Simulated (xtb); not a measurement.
**GFN2-xTB run of C4H4O2 (SMILES C#CCOC=O)**

Aim: a structure relaxation of C4H4O2. 

The calculation is run with xtb 6.7.1.

6 further runs of the same task are left out: 6 set aside as unsound or not needed.

### 1 Starting point

C4H4O2 has 10 atoms, charge 0, and is taken as a singlet. As SMILES, `C#CCOC=O`. The coordinates come from a GFN2-xTB relaxation. This is one conformer, not always the lowest. The run starts from this shape.

Bond lengths: C1–C2 1.196 Å, C2–C3 1.450 Å, C3–O4 1.439 Å, O4–C5 1.319 Å, C5–O6 1.194 Å, C1–H7 1.049 Å, C3–H8 1.097 Å, C3–H9 1.094 Å, C5–H10 1.103 Å. Some angles: C1–C2–C3 177.1°, C2–C3–O4 111.0°, C3–O4–C5 117.3°, O4–C5–O6 127.2°, C2–C1–H7 178.1°, C2–C3–H8 109.7°, C2–C3–H9 110.3°, O4–C3–H8 109.0°, O4–C3–H9 106.3°, O4–C5–H10 108.3°.

### 2 A geometry optimisation at GFN2-xTB

File mol.xyz:

```xyz
10
C4H4O2
C      1.56525000    -1.80744000    -0.28314000
C      0.65492000    -1.17091000     0.16086000
C     -0.41948000    -0.33964000     0.66881000
O     -0.09363000     1.05626000     0.54483000
C     -0.59075000     1.70457000    -0.49129000
O     -1.31454000     1.27029000    -1.33647000
H      2.34825000    -2.39461000    -0.66088000
H     -1.34085000    -0.54246000     0.10821000
H     -0.57144000    -0.52512000     1.73646000
H     -0.23774000     2.74907000    -0.44740000
```

Run with:

```console
$ xtb mol.xyz --chrg 0 --uhf 0 --opt vtight > out.txt
```

Standard output:

```text
* xtb version 6.7.1
   ID    Z sym.   atoms
    1    6 C      1-3, 5
    2    8 O      4, 6
    3    1 H      7-10

           -------------------------------------------------
          |                Calculation Setup                |
           -------------------------------------------------

          program call               : xtb mol.xyz --chrg 0 --uhf 0 --opt vtight
          coordinate file            : mol.xyz
          omp threads                :                     1

           -------------------------------------------------
          |                 G F N 2 - x T B                 |
           -------------------------------------------------

      * Hamiltonian:
        H0-scaling (s, p, d)           1.850000    2.230000    2.230000
        zeta-weighting                 0.500000
      * Dispersion:
        s8                             2.700000
        a1                             0.520000
        a2                             5.000000
        s9                             5.000000
      * Repulsion:
        kExp                           1.500000    1.000000
        rExp                           1.000000
      * Coulomb:
        alpha                          2.000000
        third order                    shell-resolved
        anisotropic                    true
        a3                             3.000000
        a5                             4.000000
        cn-shift                       1.200000
        cn-exp                         4.000000
        max-rad                        5.000000

          ...................................................
          :                      SETUP                      :
          :.................................................:
          :  # basis functions                  28          :
          :  # atomic orbitals                  28          :
          :  # shells                           16          :
          :  # electrons                        32          :
          :  max. iterations                   250          :
          :  Hamiltonian                  GFN2-xTB          :
          :  restarted?                      false          :
          :  GBSA solvation                  false          :
          :  PC potential                    false          :
          :  electronic temp.          300.0000000     K    :
          :  accuracy                    1.0000000          :
          :  -> integral cutoff          0.2500000E+02      :
          :  -> integral neglect         0.1000000E-07      :
          :  -> SCF convergence          0.1000000E-05 Eh   :
          :  -> wf. convergence          0.1000000E-03 e    :
          :  Broyden damping             0.4000000          :
          :  net charge                          0          :
          :  unpaired electrons                  0          :
          ...................................................

 iter      E             dE          RMSdq      gap      omega  full diag
   1    -18.8813116 -0.188813E+02  0.680E+00    5.98       0.0  T
   2    -18.9146825 -0.333709E-01  0.383E+00    4.90       1.0  T
   3    -18.8999394  0.147431E-01  0.200E+00    5.37       1.0  T
[... 7 lines of this table left out ...]
  11    -18.9208281 -0.422951E-10  0.160E-04    5.00     198.2  T

   *** convergence criteria satisfied after 11 iterations ***

         #    Occupation            Energy/Eh            Energy/eV
      -------------------------------------------------------------
         1        2.0000           -0.7608029             -20.7025
       ...           ...                  ...                  ...
        10        2.0000           -0.5282195             -14.3736
        11        2.0000           -0.5097678             -13.8715
        12        2.0000           -0.4989153             -13.5762
[... 8 lines of this table left out ...]
        21                          0.0487690               1.3271
       ...                                ...                  ...
        28                          1.4132006              38.4551
      -------------------------------------------------------------
                  HL-Gap            0.1838659 Eh            5.0032 eV
             Fermi-level           -0.3380528 Eh           -9.1989 eV

 SCC (total)                   0 d,  0 h,  0 min,  0.004 sec
 SCC setup                      ...        0 min,  0.000 sec (  1.856%)
 Dispersion                     ...        0 min,  0.000 sec (  1.060%)
 classical contributions        ...        0 min,  0.000 sec (  0.420%)
 integral evaluation            ...        0 min,  0.000 sec ( 12.819%)
 iterations                     ...        0 min,  0.002 sec ( 51.651%)
 molecular gradient             ...        0 min,  0.001 sec ( 29.379%)
 printout                       ...        0 min,  0.000 sec (  2.571%)

[... 3 lines left out ...]
         :: total energy             -18.652073752902 Eh    ::
[... 39 lines left out ...]
          :   energy convergence         0.1000000E-06 Eh   :
          :   grad. convergence          0.2000000E-03 Eh/α :
[... 26 lines left out ...]
 * total energy  :   -18.6520738 Eh     change       -0.1504041E-09 Eh
[... 16 lines left out ...]
 * total energy  :   -18.6520735 Eh     change        0.2708812E-06 Eh
[... 15 lines left out ...]
 * total energy  :   -18.6520740 Eh     change       -0.5150300E-06 Eh
[... 15 lines left out ...]
 * total energy  :   -18.6520740 Eh     change       -0.1238416E-07 Eh
[... 15 lines left out ...]
 * total energy  :   -18.6520740 Eh     change       -0.2815527E-07 Eh
[... 4 lines left out ...]
   *** GEOMETRY OPTIMIZATION CONVERGED AFTER 5 ITERATIONS ***
[... 2 lines left out ...]
 total energy gain   :        -0.0000003 Eh       -0.0002 kcal/mol
[... 15 lines left out ...]
 final structure:
[... 30 lines left out ...]
          |                Final Singlepoint                |
[... 18 lines left out ...]
          :  -> SCF convergence          0.1000000E-05 Eh   :
          :  -> wf. convergence          0.1000000E-03 e    :
[... 10 lines left out ...]
   *** convergence criteria satisfied after 3 iterations ***
[... 16 lines left out ...]
 SCC (total)                   0 d,  0 h,  0 min,  0.002 sec
 SCC setup                      ...        0 min,  0.000 sec (  1.942%)
 Dispersion                     ...        0 min,  0.000 sec (  1.086%)
 classical contributions        ...        0 min,  0.000 sec (  0.392%)
 integral evaluation            ...        0 min,  0.000 sec ( 19.634%)
 iterations                     ...        0 min,  0.001 sec ( 30.557%)
 molecular gradient             ...        0 min,  0.001 sec ( 43.549%)
 printout                       ...        0 min,  0.000 sec (  2.478%)

         :::::::::::::::::::::::::::::::::::::::::::::::::::::
         ::                     SUMMARY                     ::
         :::::::::::::::::::::::::::::::::::::::::::::::::::::
         :: total energy             -18.652074037774 Eh    ::
         :: gradient norm              0.000183240675 Eh/a0 ::
         :: HOMO-LUMO gap              5.002987462628 eV    ::
         ::.................................................::
         :: SCC energy               -18.920760573153 Eh    ::
         :: -> isotropic ES            0.040006040191 Eh    ::
         :: -> anisotropic ES         -0.000173318147 Eh    ::
         :: -> anisotropic XC          0.008101420842 Eh    ::
         :: -> dispersion             -0.005138691486 Eh    ::
         :: repulsion energy           0.268686535379 Eh    ::
         :: add. restraining           0.000000000000 Eh    ::
         :: total charge              -0.000000000000 e     ::
         :::::::::::::::::::::::::::::::::::::::::::::::::::::

           -------------------------------------------------
          |                Property Printout                |
           -------------------------------------------------

    * Orbital Energies and Occupations

         #    Occupation            Energy/Eh            Energy/eV
      -------------------------------------------------------------
         1        2.0000           -0.7608125             -20.7028
       ...           ...                  ...                  ...
         4        2.0000           -0.6377363             -17.3537
         5        2.0000           -0.6216571             -16.9161
         6        2.0000           -0.6066311             -16.5073
[... 21 lines of this table left out ...]
        28                          1.4128310              38.4451
      -------------------------------------------------------------
                  HL-Gap            0.1838564 Eh            5.0030 eV
             Fermi-level           -0.3380369 Eh           -9.1985 eV

     #   Z          covCN         q      C6AA      α(0)
     1   6 C        1.909    -0.087    33.504     9.348
     2   6 C        1.961    -0.021    31.630     9.082
     3   6 C        3.702     0.088    19.274     6.277
[... 6 lines of this table left out ...]
    10   1 H        0.923     0.031     2.568     2.506

 Mol. C6AA /au·bohr⁶  :       1216.519316
 Mol. C8AA /au·bohr⁸  :      28531.923189
 Mol. α(0) /au        :         53.116590

Wiberg/Mayer (AO) data.
largest (>0.10) Wiberg bond orders for each atom

 ---------------------------------------------------------------------------
     #   Z sym  total        # sym  WBO       # sym  WBO       # sym  WBO
 ---------------------------------------------------------------------------
     1   6 C    3.971 --     2 C    2.903     7 H    0.968
     2   6 C    3.978 --     1 C    2.903     3 C    1.041
     3   6 C    3.924 --     2 C    1.041     9 H    0.951     8 H    0.946
                             4 O    0.919
     4   8 O    2.345 --     5 C    1.181     3 C    0.919     6 O    0.196
     5   6 C    3.923 --     6 O    1.801     4 O    1.181    10 H    0.913
     6   8 O    2.073 --     5 C    1.801     4 O    0.196
     7   1 H    0.991 --     1 C    0.968
     8   1 H    0.992 --     3 C    0.946
     9   1 H    0.994 --     3 C    0.951
    10   1 H    0.999 --     5 C    0.913
 ---------------------------------------------------------------------------

Topologies differ in total number of bonds
Writing topology from bond orders to xtbtopo.mol

molecular dipole:
                 x           y           z       tot (Debye)
 q only:        0.341      -0.427       0.666
   full:        0.392      -0.303       0.744       2.274
molecular quadrupole (traceless):
                xx          xy          yy          xz          yz          zz
 q only:       -0.654       0.591       2.957      -4.129       0.997      -2.303
  q+dip:        0.608      -1.257       3.192      -6.724       2.547      -3.800
   full:       -0.096      -0.142       3.462      -6.315       1.772      -3.366

           -------------------------------------------------
          |                Geometry Summary                 |
           -------------------------------------------------

      molecular mass/u    :       84.0735164
   center of mass at/Å    :       -0.0927840       0.2036520      -0.1339702
  moments of inertia/u·Å² :        0.5721177E+02   0.2278941E+03   0.2488511E+03
rotational constants/cm⁻¹ :        0.2946532E+00   0.7397134E-01   0.6774183E-01

 * 8 selected distances

     #   Z          #   Z                                           value/Å
     1   6 C        2   6 C                                       1.1963285
     3   6 C        4   8 O                                       1.4387148 (max)
     4   8 O        5   6 C                                       1.3194095
     5   6 C        6   8 O                                       1.1944838
     1   6 C        7   1 H                                       1.0490826 (min)
     3   6 C        8   1 H                                       1.0975917
     3   6 C        9   1 H                                       1.0942285
     5   6 C       10   1 H                                       1.1035345

 * 3 distinct bonds (by element types)

   Z      Z             #   av. dist./Å        max./Å        min./Å
   1 H    6 C           4     1.0861093     1.1035345     1.0490826
   6 C    6 C           1     1.1963285     1.1963285     1.1963285
   6 C    8 O           3     1.3175360     1.4387148     1.1944838

optimized geometry written to: xtbopt.xyz

           -------------------------------------------------
          | TOTAL ENERGY              -18.652074037774 Eh   |
          | GRADIENT NORM               0.000183240675 Eh/α |
          | HOMO-LUMO GAP               5.002987462628 eV   |
           -------------------------------------------------

------------------------------------------------------------------------
------------------------------------------------------------------------
 total:
 * wall-time:     0 d,  0 h,  0 min,  0.035 sec
 *  cpu-time:     0 d,  0 h,  0 min,  0.027 sec
 * ratio c/w:     0.780 speedup
 SCF:
 * wall-time:     0 d,  0 h,  0 min,  0.004 sec
 *  cpu-time:     0 d,  0 h,  0 min,  0.004 sec
 * ratio c/w:     0.982 speedup
 ANC optimizer:
 * wall-time:     0 d,  0 h,  0 min,  0.024 sec
 *  cpu-time:     0 d,  0 h,  0 min,  0.017 sec
 * ratio c/w:     0.689 speedup
```

Standard error:

```text
normal termination of xtb
```

It also wrote xtbopt.xyz:

```text
10
 energy: -18.652074037774 gnorm: 0.000183240675 xtb: 6.7.1
C            1.56560789996982       -1.80815385920986       -0.28204965186188
C            0.65474815578217       -1.17142129455095        0.16079084075311
C           -0.41925686734795       -0.33962493644073        0.66836775105618
O           -0.09329818588572        1.05615569371220        0.54408099350909
C           -0.59095137112653        1.70491121728945       -0.49143761957615
O           -1.31521503427105        1.27072945131375       -1.33625684092267
H            2.34841409595233       -2.39485345490201       -0.66095887098557
H           -1.34101240449399       -0.54249778300106        0.10808510767236
H           -0.57100670881623       -0.52477142708545        1.73608897985574
H           -0.23803957976287        2.74953639287466       -0.44672068950023
```

Wall time 0.055 s (1 thread of AMD EPYC 9R45 (Zen 5), shared host).

Step by step:

```csv
step,energy from the first frame kept (eV)
0,0.0000
1,0.0000
2,0.0000
3,0.0000
4,0.0000
```

After the run. Bond lengths: C1–C2 1.196 Å, C2–C3 1.450 Å, C3–O4 1.439 Å, O4–C5 1.319 Å, C5–O6 1.194 Å, C1–H7 1.049 Å, C3–H8 1.098 Å, C3–H9 1.094 Å, C5–H10 1.104 Å. Some angles: C1–C2–C3 177.1°, C2–C3–O4 111.0°, C3–O4–C5 117.3°, O4–C5–O6 127.2°, C2–C1–H7 178.2°, C2–C3–H8 109.7°, C2–C3–H9 110.3°, O4–C3–H8 109.0°, O4–C3–H9 106.3°, O4–C5–H10 108.2°.

### 3 Outcome

Level: GFN2-xTB.

```
                      quantity          value
       total energy at the end   -18.65207 Eh
                 dipole moment         2.27 D
                   HOMO energy      -11.70 eV
                   LUMO energy       -6.70 eV
                 HOMO–LUMO gap        5.00 eV
             dispersion energy  -13.49 kJ/mol
mean polarisability (D4 model)     53.1 bohr³
```

In words: At the final geometry: Bond lengths: C1–C2 1.196 Å, C2–C3 1.450 Å, C3–O4 1.439 Å, O4–C5 1.319 Å, C5–O6 1.194 Å, C1–H7 1.049 Å, C3–H8 1.098 Å, C3–H9 1.094 Å, C5–H10 1.104 Å. Some angles: C1–C2–C3 177.1°, C2–C3–O4 111.0°, C3–O4–C5 117.3°, O4–C5–O6 127.2°, C2–C1–H7 178.2°, C2–C3–H8 109.7°, C2–C3–H9 110.3°, O4–C3–H8 109.0°, O4–C3–H9 106.3°, O4–C5–H10 108.2°. The optimisation took 5 steps and changed the energy by -0.000 eV.
